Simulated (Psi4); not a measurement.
# CH5BF− (SMILES [BH3-]CF) at M06-L/def2-TZVP (sweep point 3)

What is the vertical ionisation energy of CH5BF− at M06-L/def2-TZVP (sweep point 3)? 

Program for the calculation: Psi4 1.11.

4 further runs of the same task are left out: 3 that didn't finish, 1 set aside as unsound or not needed.

### 1 The molecule

CH5BF− has 8 atoms, charge -1, and is taken as a singlet. As SMILES, `[BH3-]CF`. The shape is that of a GFN2-xTB optimisation.

Bond lengths: B1–C2 1.647 Å, C2–F3 1.416 Å, B1–H4 1.217 Å, B1–H5 1.217 Å, B1–H6 1.226 Å, C2–H7 1.100 Å, C2–H8 1.101 Å. Some angles: B1–C2–F3 115.9°, B1–C2–H7 112.4°, B1–C2–H8 112.5°, F3–C2–H7 103.9°, F3–C2–H8 103.9°, C2–B1–H4 110.7°, C2–B1–H5 110.6°, C2–B1–H6 105.8°, H7–C2–H8 107.3°, H4–B1–H5 110.4°.

### 2 A single-point energy at M06-L/def2-TZVP (sweep point 3)

Contents of job.in:

```
memory 1600 MB

molecule {
  -1 1
  B     -0.551780     0.539550    -0.373100
  C      0.485140    -0.493460     0.382030
  F      1.540350    -1.002140    -0.412970
  H     -1.114370    -0.016270    -1.298200
  H      0.038640     1.528210    -0.767380
  H     -1.377000     0.863650     0.473950
  H      0.998440    -0.024140     1.234850
  H     -0.019400    -1.395390     0.760820
  symmetry c1
}

set {
  basis def2-TZVP
  puream true
  scf_type pk
  dft_radial_points 99
  dft_spherical_points 590
}

E = energy("m06-l")
```

Started as:

```console
psi4 -n 1 job.in job.out
```

job.out (excerpt; [...] marks lines left out):

```text
[...]
  Running in c1 symmetry.
[...]
  Nuclear repulsion =   69.147873280616494
[...]
  Multiplicity = 1
[...]
  Nalpha       = 13
  Nbeta        = 13
[...]
    Number of basis functions: 123
[...]
   @RKS iter   1:  -165.44380038267482   -3.55040e-01   6.73140e-03 DIIS/ADIIS
[...]
   @RKS iter  10:  -165.86245807920315   -1.38057e-08   1.58358e-07 DIIS
[...]
    Orbital Energies [Eh]
    ---------------------
    Doubly Occupied:
       1A    -24.265654     2A     -9.885021     3A     -6.340451
       4A     -0.948451     5A     -0.433716     6A     -0.248288
       7A     -0.229348     8A     -0.222351     9A     -0.155697
      10A     -0.100096    11A     -0.050398    12A     -0.039420
      13A     -0.034777
[...]
  @RKS Final Energy:  -165.86245807920315
   => Energetics <=
    Nuclear Repulsion Energy =             69.1478732806164942
    One-Electron Energy =                -369.7926111293729718
    Two-Electron Energy =                 156.8290691147097391
    DFT Exchange-Correlation Energy =     -22.0467893451564301
    Empirical Dispersion Energy =           0.0000000000000000
    VV10 Nonlocal Energy =                  0.0000000000000000
    Total Energy =                       -165.8624580792031509
[...]
 Multipole Moments:
 ------------------------------------------------------------------------------------
     Multipole            Electronic (a.u.)      Nuclear  (a.u.)        Total (a.u.)
 ------------------------------------------------------------------------------------
 L = 1.  Multiply by 2.5417464519 to convert [e a0] to [Debye]
 Dipole X            :          5.3012929           -3.9409845            1.3603084
 Dipole Y            :         -3.6242104            2.3980603           -1.2261501
 Dipole Z            :         -0.9171219            1.5370627            0.6199408
 Magnitude           :                                                    1.9334450
[...]
```

It took 90 s on 1 thread of Intel Xeon Platinum 8259CL at 2.50GHz (Skylake/Cascade Lake), shared host; peak memory 0.8 GiB.

### 3 Doublet neutral CH5BF, same level

Contents of ch5bf.in:

```
memory 1600 mb

molecule {
  0 2
  B     -0.551780     0.539550    -0.373100
  C      0.485140    -0.493460     0.382030
  F      1.540350    -1.002140    -0.412970
  H     -1.114370    -0.016270    -1.298200
  H      0.038640     1.528210    -0.767380
  H     -1.377000     0.863650     0.473950
  H      0.998440    -0.024140     1.234850
  H     -0.019400    -1.395390     0.760820
  units angstrom
  symmetry c1
}

set reference uks
set puream true
set scf_type pk
set dft_radial_points 99
set dft_spherical_points 590
set maxiter 150

energy("m06-l/def2-TZVP")
print_variables()
```

Started as:

```console
psi4 -n 1 ch5bf.in ch5bf.out
```

ch5bf.out (excerpt; [...] marks lines left out):

```text
[...]
  Running in c1 symmetry.
[...]
  Nuclear repulsion =   69.147873280616494
[...]
  Multiplicity = 2
[...]
  Nalpha       = 13
  Nbeta        = 12
[...]
    Number of basis functions: 123
[...]
   @UKS iter   1:  -165.21723969695327   -1.28479e-01   7.08828e-03 DIIS/ADIIS
[...]
   @UKS iter  16:  -165.70900747277818   -7.09605e-07   7.35582e-07 DIIS
[...]
   @S^2 Observed:                7.537692774E-01
[...]
    Orbital Energies [Eh]
    ---------------------
    Alpha Occupied:
       1A    -24.532263     2A    -10.158253     3A     -6.626877
       4A     -1.204839     5A     -0.696106     6A     -0.518305
       7A     -0.484951     8A     -0.470070     9A     -0.418830
      10A     -0.351237    11A     -0.317852    12A     -0.311827
      13A     -0.298909
    Alpha Virtual:
      14A      0.031191    15A      0.048333    16A      0.074740
      17A      0.089689    18A      0.108848    19A      0.122292
      20A      0.140470    21A      0.149353    22A      0.162084
      23A      0.213277    24A      0.231881    25A      0.269895
[...]
  @UKS Final Energy:  -165.70900747277818
   => Energetics <=
    Nuclear Repulsion Energy =             69.1478732806164942
    One-Electron Energy =                -363.2861031060582491
    Two-Electron Energy =                 150.1522260646091524
    DFT Exchange-Correlation Energy =     -21.7230037119456121
    Empirical Dispersion Energy =           0.0000000000000000
    VV10 Nonlocal Energy =                  0.0000000000000000
    Total Energy =                       -165.7090074727781825
[...]
 Multipole Moments:
 ------------------------------------------------------------------------------------
     Multipole            Electronic (a.u.)      Nuclear  (a.u.)        Total (a.u.)
 ------------------------------------------------------------------------------------
 L = 1.  Multiply by 2.5417464519 to convert [e a0] to [Debye]
 Dipole X            :          4.0135857           -3.9409845            0.0726012
 Dipole Y            :         -2.5920848            2.3980603           -0.1940245
 Dipole Z            :         -0.9346900            1.5370627            0.6023728
 Magnitude           :                                                    0.6370003
[...]
```

Wall time 3.1 min (1 thread of Intel Xeon Platinum 8259CL at 2.50GHz (Skylake/Cascade Lake), shared host); peak memory 0.8 GiB.

### 4 What came out

Level: M06-L/def2-TZVP (sweep point 3).

| quantity | value |
| --- | --- |
| singlet CH5BF−: total energy | -165.86246 Eh |
| singlet CH5BF−: HOMO energy | -0.95 eV |
| singlet CH5BF−: LUMO energy | 6.22 eV |
| singlet CH5BF−: HOMO–LUMO gap (to an unbound level, set by the basis) | 7.16 eV |
| doublet neutral CH5BF: total energy | -165.70901 Eh |
| doublet neutral CH5BF: dipole moment | 1.62 D |
| doublet neutral CH5BF: HOMO energy (highest over α and β) | -7.66 eV |
| doublet neutral CH5BF: LUMO energy (lowest over α and β) | -7.36 eV |
| doublet neutral CH5BF: ⟨S²⟩ | 0.754 |
| vertical detachment energy (to the doublet neutral) | 4.176 eV |

What this shows: Removing an electron at fixed nuclei costs 4.18 eV (96 kcal/mol). −ε(HOMO) before ionisation, 0.95 eV, is 3.23 eV below this ionisation energy.
